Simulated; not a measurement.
System: indium atom, In (charge 0, doublet).

Wanted: ionisation energy (to the singlet state of charge +1; each state is the SCF solution reached for its spin), in eV. Cores are frozen in the correlated levels unless marked. UHF or UKS for open shells. No spin-orbit coupling. Frozen are the shells of the preceding noble gas and the d and f shells that filled before the atom's block. In def2 rows, elements after Kr have scalar-relativistic effective core potentials. CBS marks a two-point X^-3 extrapolation of the correlation energy; Hartree-Fock from the larger set.

| level | program | ionisation energy (eV) |
|---|---|---|
| HF/def2-TZVPPD | unnamed code | 5.22 |
| HF/def2-QZVPPD | unnamed code | 5.22 |
| SVWN5/def2-TZVPD | unnamed code | 5.71 |
| r2SCAN/def2-TZVPD | unnamed code | 5.71 |

Task: Estimate the value at CCSD(T)/CBS(def2-TZVPPD,def2-QZVPPD) as computed with an electronic-structure code.

Result: 5.51 eV
